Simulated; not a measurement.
Input (CCSD(T)/aug-cc-pVDZ):

Input:
```yaml
crystal:
  periodic: [false, false, false]
  atoms:
    - {symbol: C, position_ang: [0.00050689, -0.00132078, 0.55496514]}
    - {symbol: F, position_ang: [-0.01645668, 1.26857246, -0.12029224]}
    - {symbol: F, position_ang: [1.10642385, -0.61968926, -0.12581178]}
    - {symbol: F, position_ang: [-1.09030510, -0.64800268, -0.12387274]}
basis:
  gaussian:
    orbitals: aug-cc-pVDZ
total_charge: -1
magnetization: {spin_polarized: false}
correlation: {method: ccsd_t, electrons: outside_noble_gas}
output: {forces: true}
```

Output:

```
Functional definition: HF
integrals: 0.10 GiB planned
867 factors; integrals over basis functions are off by at most 3.5e-4 eV
mean field: 0.25 GiB planned
mean field evaluation 1: about -9146.2243 eV, gradient 2.7e1 eV
mean field evaluation 2: about -9146.2546 eV, gradient 2.7e1 eV
mean field evaluation 4: about -9148.0573 eV, gradient 2.9e0 eV
mean field evaluation 8: about -9148.1085 eV, gradient 5.6e-2 eV
mean field evaluation 16: about -9147.7457 eV, gradient 1.2e1 eV
mean field -9148.10850122 eV, -336.1867866091 hartree, gradient 1.9e-6 eV, S^2 0.000000; 0 other end points of the search recorded, 0 dependent functions left out
4 core orbitals not correlated
reference -9148.10850122 eV, -336.1867866091 hartree; 13, 13 occupied and 75, 75 virtual orbitals, 867 factors
densities: 0.55 GiB planned
second order -20.79565887 eV of doubles, -0.00000000 eV of singles
coupled cluster: 0.38 GiB planned
cycle   1  -20.39714539 eV  change    4.0e-1 eV  update   1.2e-1
cycle   2  -20.92630344 eV  change   -5.3e-1 eV  update   3.6e-2
cycle   3  -21.05738228 eV  change   -1.3e-1 eV  update   2.0e-2
cycle   4  -21.04499698 eV  change    1.2e-2 eV  update   4.8e-3
cycle   5  -21.03914693 eV  change    5.9e-3 eV  update   2.7e-3
cycle   6  -21.04109206 eV  change   -1.9e-3 eV  update   8.6e-4
cycle   7  -21.04136787 eV  change   -2.8e-4 eV  update   3.4e-4
cycle   8  -21.04110417 eV  change    2.6e-4 eV  update   1.2e-4
cycle   9  -21.04111105 eV  change   -6.9e-6 eV  update   4.7e-5
cycle  10  -21.04115814 eV  change   -4.7e-5 eV  update   1.7e-5
cycle  11  -21.04113902 eV  change    1.9e-5 eV  update   6.4e-6
perturbative correction -0.63067224 eV, -0.0231767773 hartree
the calculation of the forces begins
Total energy: -9169.78031248 eV, -336.9832109833 hartree
Atom 0 at     0.000507    -0.001321     0.554965 Å, force     0.000610    -0.001589     0.667739 eV/Å
Atom 1 at    -0.016457     1.268572    -0.120292 Å, force    -0.005816     0.436086    -0.221538 eV/Å
Atom 2 at     1.106424    -0.619689    -0.125812 Å, force     0.379807    -0.212387    -0.223433 eV/Å
Atom 3 at    -1.090305    -0.648003    -0.123873 Å, force    -0.374601    -0.222110    -0.222768 eV/Å
Dipole moment:    -0.000246     0.000642    -0.269607 e Å
```

It need not be the lowest isomer of its formula. Whether it binds its extra electron was not tested at this geometry.
